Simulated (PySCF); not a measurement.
Structure revision by computed shifts

A compound C₃H₃NO gives the data below (simulated from a calculation) and was assigned the structure `c1cnoc1`.

¹³C{¹H} NMR (computed): δ 155.6 (CH), 144.1 (CH), 135.2 (CH).

¹H NMR (500 MHz, computed): δ 7.83 (d, J = 1.0 Hz, 1H), 7.79 (d, J = 1.0 Hz, 1H), 7.50 (s, 1H).

Theory: B3LYP/pcJ-1 coupling constants, coordinates at the GFN2-xTB level, NMR shieldings at PBE0/pcSseg-1/GIAO, in PySCF 2.14.0 with density-fitted response routines (one conformer, in vacuum, no relativistic terms).

Shifts are taken against calculated references (same method and geometry level): ¹H and ¹³C against TMS.

**Question.** Compare with the shifts computed for the proposed structure, pairing carbons in order of shift.

**Answer.** Mapped SMILES: `[cH:1]1[cH:2][n:3][o:4][cH:5]1` (H(Xn): hydrogen on atom n).

```tsv
atom	computed for proposal	given list	difference
C5	164.8	155.6	+9.2
C2	152.8	144.1	+8.7
C1	110.7	135.2	-24.5
```

The rms difference is 15.9 ppm and the largest -24.5 ppm at C1 (aromatic CH). The proposal doesn't fit.

**Question.** Which isomer fits?

**Answer.** SMILES c1cocn1.

1. Carbon types of the structure: 3 × CH, which accounts for all hydrogens.
2. δC 155.6: aromatic CH between two ring heteroatoms.
3. δC 144.1: aromatic CH next to the ring oxygen.
4. δC 135.2: aromatic CH next to a ring nitrogen.
5. δH 7.50: hydrogen on an aromatic CH next to a ring nitrogen; aromatic region.

Other isomers checked: C#CC(N)=O (rms 48.3 ppm).

The data come from this structure; uniqueness wasn't tested.

Splittings below 1 Hz are ignored in the labels, and close J values are merged. Unscaled 3J(H,H) at this level run about 10 % above measured values. Shifts are as computed. Against solution values, carbons near 30 ppm lie about +3 ppm off and those near 130 ppm about +5 ppm. Of 1211 compounds with measured shifts, 218 miss one by over three times the rms of a fit or turn the order of signals round; such compounds aren't used in these exercises.

Wall times with 8 atoms in the input: PBE0/pcSseg-1 NMR shielding (3 runs), 5.2 to 5.6 s each; B3LYP/pcJ-1 indirect spin-spin coupling, 12 s. They ran on one thread (processor not recorded). Each time covers all that its run computed.
